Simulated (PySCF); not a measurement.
Positional isomers: propene methyl. Isolated molecules, 0 K electronic values unless said otherwise. One relaxed conformer stands for each flexible species; it need not be the lowest. Strings in code marks are SMILES.

The HOMO from two functionals at the same geometries (PBE0-D3(BJ)/def2-TZVP), both in PySCF: PBE-D3(BJ)/def2-TZVP and M06-2X/def2-TZVP. 

| species | PBE-D3(BJ)/def2-TZVP (eV) |
|---|---|
| `C=C(C)C` | -5.93 |
| `C=CCC` (C–C–C–C torsion 120°) | -6.25 |
| `C/C=C/C` | -5.78 |

**Question.** What does M06-2X/def2-TZVP give for each?

**Answer.** 
- `C=C(C)C`: -8.25
- `C=CCC` (C–C–C–C torsion 120°): -8.60
- `C/C=C/C`: -8.11
Over these rows, drawn at random from the members with no instability flagged (it was tested for open shells, ions and some series alone), PBE minus M06-2X: mean +2.33 eV, from +2.33 eV to +2.35 eV.
